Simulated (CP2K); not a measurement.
**C4H5 (SMILES C[C]1C=C1): a chain of runs**

We compute a structure relaxation (GFN2-xTB), then vibrational wavenumbers of C4H5. 

Program for the calculation: CP2K 2026.2.

4 further runs of the same task are left out: 1 that didn't finish, 3 set aside as unsound or not needed.

### Step 1. The molecule

The species is C4H5 (9 atoms), meant as a doublet with charge 0. As SMILES, `C[C]1C=C1`. All atoms were displaced at random from a relaxed shape. The run starts from this shape.

Bond lengths: C1–C2 1.447 Å, C2–C3 1.496 Å, C2–C4 1.492 Å, C3–C4 1.361 Å, C1–H5 1.105 Å, C1–H6 1.157 Å, C1–H7 1.089 Å, C3–H8 1.088 Å, C4–H9 1.048 Å. Some angles: C1–C2–C3 126.4°, C1–C2–C4 131.5°, C3–C2–C4 54.2°, C2–C3–C4 62.7°, C2–C4–C3 63.1°, C2–C1–H5 111.1°, C2–C1–H6 108.6°, C2–C1–H7 115.5°, C2–C3–H8 154.0°, C4–C3–H8 143.1°.

### Step 2. A geometry optimisation at GFN2-xTB (run 1)

calc.inp reads:

```
&GLOBAL
    PROJECT calc
    RUN_TYPE GEO_OPT
    PRINT_LEVEL LOW
&END GLOBAL

&FORCE_EVAL
    METHOD QUICKSTEP
    &DFT
        CHARGE 0
        MULTIPLICITY 2
        LSD T
        &QS
            METHOD XTB
            EPS_DEFAULT 1.0E-10
            &XTB
                GFN_TYPE TBLITE
                &TBLITE
                    METHOD GFN2
                &END TBLITE
                CHECK_ATOMIC_CHARGES F
            &END XTB
        &END QS
        ! no periodic images
        &POISSON
            PERIODIC NONE
            POISSON_SOLVER ANALYTIC
        &END POISSON
        ! self-consistent field
        &SCF
            SCF_GUESS ATOMIC
            EPS_SCF 1.0E-07
            MAX_SCF 150
            ADDED_MOS 4
            &DIAGONALIZATION
                ALGORITHM STANDARD
            &END DIAGONALIZATION
            &MIXING
                METHOD DIRECT_P_MIXING
                ALPHA 0.4
            &END MIXING
            &SMEAR ON
                METHOD FERMI_DIRAC
                ELECTRONIC_TEMPERATURE [K] 300
            &END SMEAR
        &END SCF
        ! extra output
        &PRINT
            &MOMENTS
                PERIODIC F
                REFERENCE COM
                MAX_MOMENT 1
            &END MOMENTS
            &MULLIKEN OFF
            &END MULLIKEN
            &HIRSHFELD OFF
            &END HIRSHFELD
        &END PRINT
    &END DFT
    ! structure
    &SUBSYS
        ! vacuum box
        &CELL
            ABC [angstrom] 18.5 20.5 19.5
            PERIODIC NONE
        &END CELL
        &COORD
            C      9.607908    11.508333     9.072124
            C      8.721966    10.384449     9.288710
            C      9.129846     8.971729     9.563128
            C      8.395586     9.605027    10.518032
            H      9.897372    11.587121     8.008290
            H      9.015670    12.485024     9.255950
            H     10.491808    11.538606     9.708220
            H      9.576068     8.014976     9.301188
            H      8.008192     9.639711    11.491710
        &END COORD
    &END SUBSYS
&END FORCE_EVAL

! ionic moves
&MOTION
    &GEO_OPT
        OPTIMIZER BFGS
        MAX_ITER 100
        MAX_FORCE 1.0E-04
        RMS_FORCE 6.7E-05
    &END GEO_OPT
    &PRINT
        &TRAJECTORY
            &EACH
                GEO_OPT 1
            &END EACH
        &END TRAJECTORY
        &FORCES ON
            &EACH
                GEO_OPT 1
            &END EACH
        &END FORCES
        &RESTART OFF
        &END RESTART
        &RESTART_HISTORY OFF
        &END RESTART_HISTORY
    &END PRINT
&END MOTION
```

Run with:

```sh
$ OMP_NUM_THREADS=1 cp2k.psmp calc.inp > calc.out
```

Output, shortened:

```text
CP2K| version string:                                       CP2K version 2026.2
[...]
 GLOBAL| Method name                                                        CP2K
[...]
 GLOBAL| Run type                                                        GEO_OPT
[...]
                             - Atoms:                                          9
[...]
                             - Spherical basis functions:                     21
[...]
 Number of electrons:                                                         11
[...]
  *** SCF run converged in    17 steps ***
[...]
 ENERGY| Total FORCE_EVAL ( QS ) energy [hartree]            -10.921478142454847
[...]
 OPT| Step number                                                              0
[...]
 OPT| Total energy [hartree]                                      -10.9214781425
[...]
 OPT| Step number                                                              8
[...]
 OPT| Total energy [hartree]                                      -10.9291013495
[...]
 OPT| Step number                                                              9
[...]
 OPT| Total energy [hartree]                                      -10.9291015245
[...]
 ***                    GEOMETRY OPTIMIZATION COMPLETED                      ***
[...]
  *** SCF run converged in     2 steps ***
[...]
  Fermi energy:                                                -0.27541478907606
[...]
 TB_DIPOLE| Moment [Debye]          0.18944776      -0.13550864       0.23239752
 TB_DIPOLE| Derivative [a.u.]       0.00000000       0.00000000       0.00000000
 ENERGY| Total FORCE_EVAL ( QS ) energy [hartree]            -10.929101524540711
[...]
```

Wall time 1 s (1 thread of Arm Neoverse N1, shared host); peak memory 0.14 GiB.

Steps, from the record of the run:

| step | energy from the first frame kept (eV) | largest force (eV/Å) |
| --- | --- | --- |
| 1 | 0.0000 | 0.9769 |
| 2 | -0.0322 | 0.3927 |
| 3 | -0.0348 | 0.1100 |
| 4 | -0.0350 | 0.0349 |
| 5 | -0.0351 | 0.0111 |
| 6 | -0.0351 | 0.0177 |
| 7 | -0.0352 | 0.0209 |
| 8 | -0.0352 | 0.0133 |
| 9 | -0.0352 | 0.0040 |
| 10 | -0.0352 | 0.0040 |

After the run. Bond lengths: C1–C2 1.490 Å, C2–C3 1.472 Å, C2–C4 1.472 Å, C3–C4 1.321 Å, C1–H5 1.089 Å, C1–H6 1.089 Å, C1–H7 1.096 Å, C3–H8 1.064 Å, C4–H9 1.064 Å. Some angles: C1–C2–C3 130.7°, C1–C2–C4 130.7°, C3–C2–C4 53.3°, C2–C3–C4 63.4°, C2–C4–C3 63.4°, C2–C1–H5 110.1°, C2–C1–H6 110.1°, C2–C1–H7 111.6°, C2–C3–H8 148.6°, C4–C3–H8 148.0°.

### Step 3. Vibrational wavenumbers at GFN2-xTB (run 2)

calc.inp reads:

```
&GLOBAL
 PROJECT calc
 RUN_TYPE VIBRATIONAL_ANALYSIS
 PRINT_LEVEL LOW
&END

&VIBRATIONAL_ANALYSIS
 DX 0.02
 INTENSITIES T
 NPROC_REP 1
 &PRINT
  &PROGRAM_RUN_INFO ON
  &END
 &END
&END

&FORCE_EVAL
 METHOD QS
 &DFT
  MULTIPLICITY 2
  UKS T
  &QS
   METHOD XTB
   EPS_DEFAULT 1.0E-10
   &XTB
    GFN_TYPE TBLITE
    &TBLITE
     METHOD GFN2
    &END
    CHECK_ATOMIC_CHARGES F
   &END
  &END
  &POISSON
   PERIODIC NONE
   POISSON_SOLVER ANALYTIC
  &END
  &SCF
   SCF_GUESS ATOMIC
   EPS_SCF 1.0E-08
   MAX_SCF 150
   ADDED_MOS 4
   &DIAGONALIZATION
    ALGORITHM STANDARD
   &END
   &MIXING
    METHOD DIRECT_P_MIXING
    ALPHA 0.4
   &END
   &SMEAR ON
    METHOD FERMI_DIRAC
    ELECTRONIC_TEMPERATURE [K] 300
   &END
  &END
  &PRINT
   &MOMENTS
    PERIODIC F
    REFERENCE COM
    MAX_MOMENT 1
   &END
   &MULLIKEN OFF
   &END
   &HIRSHFELD OFF
   &END
  &END
 &END
 &SUBSYS
  &CELL
   ABC 18.5 20.4 19.5
   PERIODIC NONE
  &END
  &COORD
   C      9.600120    11.488759     9.047718
   C      8.741420    10.292610     9.276047
   C      9.099396     8.897675     9.582792
   C      8.430720     9.555724    10.512391
   H      9.929589    11.521318     8.010259
   H      9.040376    12.398338     9.260714
   H     10.489350    11.476440     9.688628
   H      9.592758     8.001661     9.290492
   H      8.010651     9.558960    11.489741
  &END
 &END
&END
```

Run with:

```sh
$ OMP_NUM_THREADS=1 cp2k.psmp -i calc.inp > calc.out 2>&1
```

Output, shortened:

```text
CP2K| version string:                                       CP2K version 2026.2
[...]
 GLOBAL| Method name                                                        CP2K
[...]
 GLOBAL| Run type                                           VIBRATIONAL_ANALYSIS
[...]
                             - Atoms:                                          9
[...]
                             - Spherical basis functions:                     21
[...]
  Dipole moment [Debye]
    X=    0.00456696 Y=    0.00265649 Z=   -0.00743200     Total=     0.00911859
 VIB|
[...]
 VIB|Frequency (cm^-1)  1.0373210201E+02    3.2526515793E+02    3.4113053284E+02
 VIB|IR int (KM/Mole)   5.4073569841E-02    5.4080108114E-01    1.7402964246E+00
[...]
 VIB|Frequency (cm^-1)  1.7170139010E+03    2.8933229354E+03    3.0123368165E+03
 VIB|IR int (KM/Mole)   8.0720389132E+00    5.0199935460E+01    3.5445282970E+01
[...]
 VIB|Frequency (cm^-1)  3.0180566027E+03    3.1956606197E+03    3.2203133898E+03
 VIB|IR int (KM/Mole)   4.4305647583E+01    2.1221676396E+01    1.8690220280E+01
[...]
```

Wall time 4.2 s (1 thread of Arm Neoverse N1, shared host); peak memory 0.14 GiB.

### Step 4. What came out

| quantity | value |
| --- | --- |
| run 1, GFN2-xTB: total energy at the end | -10.92910 Eh |
| run 1, GFN2-xTB: dipole moment (from atomic charges alone) | 0.33 D |
| run 2, GFN2-xTB: lowest harmonic wavenumber | 104 cm⁻¹ |
| run 2, GFN2-xTB: highest harmonic wavenumber | 3220 cm⁻¹ |
| run 2, GFN2-xTB: zero-point energy | 182.1 kJ/mol |

The dipole (run 1, GFN2-xTB) comes from point charges on the atoms alone, without atomic dipoles, so it is partial. The optimisation (run 1, GFN2-xTB) took 9 steps and changed the energy by -0.207 eV. All 21 modes (run 2, GFN2-xTB) are real, so the shape is a minimum at this level.
